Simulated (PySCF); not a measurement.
Two species compared at the same levels of theory.

First species: SiMeF3, CH3F3Si.
SMILES: `C[Si](F)(F)F`

Second species: N2O.
Z-matrix (Å and degrees, PBE0-D3(BJ)/def2-SVP geometry), rows numbered from 1:
```
N 
N   1  1.1259
O   2  1.1730  1  180.00
```

Levels: CAM-B3LYP/def2-SVPD for dipole moment, HOMO energy, LUMO energy, HOMO–LUMO gap, static isotropic polarisability and electronic spatial extent ⟨r²⟩ about the centre of nuclear charge; TDDFT CAM-B3LYP/def2-SVPD for lowest singlet excitation; TDA CAM-B3LYP/def2-SVPD for lowest triplet excitation (Tamm–Dancoff). Geometries: PBE0-D3(BJ)/def2-SVP. Each species is one conformer at its optimised geometry, gas phase, non-relativistic unless stated. Electronic properties by PySCF.

(1) Which of the two has the higher dipole moment, and by how much?

(2) Which of the two has the higher static isotropic polarisability, and by how much?

(3) Which of the two has the higher T1 energy, and by how much?

(4) Which of the two has the higher HOMO–LUMO gap, and by how much?

(5) Which of the two has the higher HOMO energy, and by how much?

(6) Which has the higher S1 energy?

(7) Which of the two has the higher ⟨r²⟩, and by how much?

Results:

(1) The first: 2.74 D against 0.15 D, a difference of 2.59 D.

(2) The first: 35.4 au against 18.6 au, a difference of 16.8 au.

(3) The first: 9.22 eV against 5.48 eV, a difference of 3.74 eV.

(4) The first: 12.83 eV against 12.06 eV, a difference of 0.77 eV.

(5) The second: -11.32 eV against -12.13 eV, a difference of 0.81 eV.

(6) The first: 9.63 eV against 6.59 eV, a difference of 3.04 eV.

(7) The first: 462 bohr² against 108 bohr², a difference of 354 bohr².

On the first: The principal polarisabilities are 33.9, 33.9 and 38.5 au; their mean is the isotropic value. S1 lies 3.20 eV below the HOMO–LUMO gap; its leading configuration is HOMO→LUMO, weight 0.96.

On the second: The vertical singlet–triplet gap S1 − T1 is 1.11 eV (TDDFT singlet less Tamm–Dancoff triplet). S1 lies 5.47 eV below the HOMO–LUMO gap.

Time and hardware: of two timed runs behind this (TDDFT CAM-B3LYP/def2-SVPD; inputs of 3 to 8 atoms), the shorter needed 3.1 s of wall time and the longer 17 s, on one thread of Arm Neoverse V1 (where recorded). Some hosts were shared with other jobs, which can slow a run.
